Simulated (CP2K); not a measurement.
**CH6BO− (SMILES [BH3-]OC) at IPEA1-xTB**

What is the energy change on altering one bond length of CH6BO− at IPEA1-xTB? 

The calculation is run with CP2K 2026.2.

1 further run of the same task is left out (set aside as unsound or not needed).

## (1) The structure to begin with

CH6BO−: 9 atoms, total charge -1, spin state singlet. SMILES: `[BH3-]OC`. The coordinates come from a GFN2-xTB relaxation.

Bond lengths: B1–O2 1.521 Å, O2–C3 1.363 Å, B1–H4 1.235 Å, B1–H5 1.212 Å, B1–H6 1.235 Å, C3–H7 1.111 Å, C3–H8 1.105 Å, C3–H9 1.111 Å. Some angles: B1–O2–C3 113.1°, O2–B1–H4 110.1°, O2–B1–H5 106.6°, O2–B1–H6 110.0°, O2–C3–H7 112.8°, O2–C3–H8 109.6°, O2–C3–H9 112.8°, H4–B1–H5 110.7°, H4–B1–H6 108.7°, H5–B1–H6 110.7°.

## (2) Energy and gradient at IPEA1-xTB

Contents of qs.inp:

```
&GLOBAL
   PROJECT_NAME qs
   RUN_TYPE ENERGY_FORCE
   PRINT_LEVEL MEDIUM
&END GLOBAL

&FORCE_EVAL
   METHOD QS
   &DFT
      CHARGE -1
      MULTIPLICITY 1
      &QS
         METHOD XTB
         EPS_DEFAULT 1.0E-10
         &XTB
            GFN_TYPE TBLITE
            &TBLITE
               METHOD IPEA1
            &END TBLITE
            CHECK_ATOMIC_CHARGES F
         &END XTB
      &END QS
      ! no periodic images
      &POISSON
         PERIODIC NONE
         POISSON_SOLVER ANALYTIC
      &END POISSON
      &SCF
         SCF_GUESS ATOMIC
         EPS_SCF 1.0E-07
         MAX_SCF 150
         ADDED_MOS 8
         &DIAGONALIZATION
            ALGORITHM STANDARD
         &END DIAGONALIZATION
         &MIXING
            METHOD DIRECT_P_MIXING
            ALPHA 0.4
         &END MIXING
         &SMEAR ON
            METHOD FERMI_DIRAC
            ELECTRONIC_TEMPERATURE [K] 300
         &END SMEAR
      &END SCF
      ! extra output
      &PRINT
         &MOMENTS
            PERIODIC F
            REFERENCE COM
            MAX_MOMENT 1
         &END MOMENTS
         &MO ON
            ENERGIES T
            OCCUPATION_NUMBERS T
            NDIGITS 6
            &EACH
               QS_SCF 0
            &END EACH
            ADD_LAST NUMERIC
         &END MO
         &HIRSHFELD OFF
         &END HIRSHFELD
      &END PRINT
   &END DFT
   ! structure
   &SUBSYS
      &CELL
         ABC [angstrom] 10.6 11.5 11.4
         PERIODIC NONE
      &END CELL
      &COORD
         B      5.206845     6.654460     5.147940
         O      6.053375     5.405460     5.340080
         C      5.938405     4.867890     6.587240
         H      4.014435     6.390540     5.329510
         H      5.394595     7.029040     4.010750
         H      5.547675     7.524600     5.955860
         H      4.899775     4.553200     6.825750
         H      6.585565     3.975400     6.668130
         H      6.237645     5.575490     7.389250
      &END COORD
   &END SUBSYS
   &PRINT
      &FORCES ON
      &END FORCES
   &END PRINT
&END FORCE_EVAL
```

The run is started by

```sh
OMP_NUM_THREADS=1 cp2k.psmp -i qs.inp -o qs.out
```

Log:

```text
CP2K| version string:                                       CP2K version 2026.2
[...]
 GLOBAL| Method name                                                        CP2K
[...]
 GLOBAL| Run type                                                   ENERGY_FORCE
[...]
                             - Atoms:                                          9
[...]
                             - Spherical basis functions:                     27
[...]
 Number of electrons:                                                         20
[...]
  *** SCF run converged in    17 steps ***
[...]
  Fermi energy:                                                -0.10752290474430
[...]
 TB_DIPOLE| Moment [Debye]          1.64606058      -3.56993281       2.42864676
 TB_DIPOLE| Derivative [a.u.]       0.00000000       0.00000000       0.00000000
[...]
 ENERGY| Total FORCE_EVAL ( QS ) energy [hartree]            -12.461884128175381
 FORCES| Atomic forces [hartree/bohr]
 FORCES|   Atom     x               y               z               |f|
 FORCES|      1  1.96162069E-03 -1.16434519E-03 -1.68646090E-03   2.83686549E-03
 FORCES|      2 -1.06088504E-02  2.45869854E-02 -1.84384884E-02   3.25122348E-02
 FORCES|      3  1.75833832E-03 -1.77765471E-02  2.67190648E-02   3.21404076E-02
 FORCES|      4  9.23853332E-03  1.56179946E-03 -2.19576450E-03   9.62346596E-03
 FORCES|      5 -1.07705539E-03 -1.16511970E-03  4.67535208E-03   4.93725321E-03
 FORCES|      6 -1.99925847E-03 -6.82671266E-03 -6.92546836E-03   9.92789767E-03
 FORCES|      7  4.81975579E-03 -3.20968964E-04 -4.57362094E-04   4.85203535E-03
 FORCES|      8 -4.13328256E-03  5.14894715E-03  5.79925601E-04   6.62812154E-03
 FORCES|      9  4.01986865E-05 -4.04403837E-03 -2.27079822E-03   4.63814477E-03
 FORCES| Sum    -1.88786703E-16  1.82145965E-17 -8.15320034E-17
 FORCES| Total atomic force                                       2.06445292E-16
[...]
```

Wall time 0.97 s (1 thread of Intel Xeon Platinum 8375C at 2.90GHz (Ice Lake), shared host); peak memory 0.19 GiB.

## (3) The distorted shape at the same level

Contents of mol.inp:

```
&GLOBAL
   PROJECT mol
   RUN_TYPE ENERGY_FORCE
   PRINT_LEVEL MEDIUM
&END GLOBAL

&FORCE_EVAL
   METHOD QUICKSTEP
   &DFT
      CHARGE -1
      ! Quickstep
      &QS
         METHOD XTB
         EPS_DEFAULT 1.0E-10
         &XTB
            GFN_TYPE TBLITE
            &TBLITE
               METHOD IPEA1
            &END TBLITE
            CHECK_ATOMIC_CHARGES F
         &END XTB
      &END QS
      ! cluster boundary conditions
      &POISSON
         PERIODIC NONE
         POISSON_SOLVER ANALYTIC
      &END POISSON
      ! SCF settings
      &SCF
         SCF_GUESS ATOMIC
         EPS_SCF 1.0E-07
         MAX_SCF 150
         ADDED_MOS 8
         &DIAGONALIZATION
            ALGORITHM STANDARD
         &END DIAGONALIZATION
         &MIXING
            METHOD DIRECT_P_MIXING
            ALPHA 0.4
         &END MIXING
         &SMEAR ON
            METHOD FERMI_DIRAC
            ELECTRONIC_TEMPERATURE [K] 300
         &END SMEAR
      &END SCF
      &PRINT
         &MOMENTS
            PERIODIC F
            REFERENCE COM
            MAX_MOMENT 1
         &END MOMENTS
         &MO ON
            ENERGIES T
            OCCUPATION_NUMBERS T
            NDIGITS 6
            &EACH
               QS_SCF 0
            &END EACH
            ADD_LAST NUMERIC
         &END MO
         &HIRSHFELD OFF
         &END HIRSHFELD
      &END PRINT
   &END DFT
   ! structure
   &SUBSYS
      &CELL
         ABC 10.6 11.6 11.4
         PERIODIC NONE
      &END CELL
      &COORD
         B      5.206845     6.660940     5.147940
         O      6.053375     5.411940     5.340080
         C      5.938405     4.874370     6.587240
         H      4.014435     6.397020     5.329510
         H      5.394595     7.035521     4.010750
         H      5.581768     7.618120     6.036675
         H      4.899775     4.559680     6.825750
         H      6.585565     3.981880     6.668130
         H      6.237645     5.581970     7.389250
      &END COORD
   &END SUBSYS
   ! extra output
   &PRINT
      &FORCES ON
      &END FORCES
   &END PRINT
&END FORCE_EVAL
```

The run is started by

```sh
OMP_NUM_THREADS=1 cp2k.psmp mol.inp > mol.out
```

Log:

```text
CP2K| version string:                                       CP2K version 2026.2
[...]
 GLOBAL| Method name                                                        CP2K
[...]
 GLOBAL| Run type                                                   ENERGY_FORCE
[...]
                             - Atoms:                                          9
[...]
                             - Spherical basis functions:                     27
[...]
 Number of electrons:                                                         20
[...]
  *** SCF run converged in    17 steps ***
[...]
  Fermi energy:                                                -0.10717436678919
[...]
 TB_DIPOLE| Moment [Debye]          1.60075991      -3.73260469       2.29599205
 TB_DIPOLE| Derivative [a.u.]       0.00000000       0.00000000       0.00000000
[...]
 ENERGY| Total FORCE_EVAL ( QS ) energy [hartree]            -12.453294745756896
 FORCES| Atomic forces [hartree/bohr]
 FORCES|   Atom     x               y               z               |f|
 FORCES|      1  1.47864708E-02  2.33496738E-02  2.42290644E-02   3.67545174E-02
 FORCES|      2 -1.30018487E-02  3.14388545E-02 -1.74654455E-02   3.82425343E-02
 FORCES|      3  1.61683900E-03 -1.82212513E-02  2.77394066E-02   3.32280430E-02
 FORCES|      4  1.11282961E-02  3.74375588E-03 -2.82971486E-04   1.17445628E-02
 FORCES|      5 -1.74812222E-04  5.99786790E-04  7.14817154E-03   7.17542054E-03
 FORCES|      6 -1.53060068E-02 -4.15894787E-02 -3.86112269E-02   5.87774227E-02
 FORCES|      7  4.98811575E-03 -2.30738004E-04 -5.15989618E-04   5.02003825E-03
 FORCES|      8 -4.09656102E-03  5.11360857E-03  4.61514382E-04   6.56839405E-03
 FORCES|      9  5.95070875E-05 -4.20421164E-03 -2.70252345E-03   4.99825666E-03
 FORCES| Sum    -1.96321908E-16 -3.46944695E-17 -1.54390389E-16
 FORCES| Total atomic force                                       2.52155488E-16
[...]
```

Wall time 0.93 s (1 thread of Intel Xeon Platinum 8375C at 2.90GHz (Ice Lake), shared host); peak memory 0.19 GiB.

## (4) What came out

Level: IPEA1-xTB.

| quantity | value |
| --- | --- |
| first shape: total energy | -12.46188 Eh |
| first shape: HOMO energy | -6.87 eV |
| first shape: LUMO energy | -2.03 eV |
| first shape: HOMO–LUMO gap | 4.84 eV |
| first shape: largest force on an atom | 1.672 eV/Å |
| distorted shape: total energy | -12.45329 Eh |
| distorted shape: HOMO energy | -6.92 eV |
| distorted shape: LUMO energy | -2.02 eV |
| distorted shape: HOMO–LUMO gap | 4.90 eV |
| distorted shape: largest force on an atom | 3.022 eV/Å |
| energy change with the B1–H6 bond stretched from 1.235 to 1.359 Å | 0.234 eV |

What this shows: With the B1–H6 bond stretched from 1.235 to 1.359 Å the energy rises by 0.23 eV (22.6 kJ/mol). The first shape isn't relaxed at this level, so the change isn't measured from a minimum. The largest force (first shape) is 1.67 eV/Å: the shape isn't a stationary point for this species at this level.
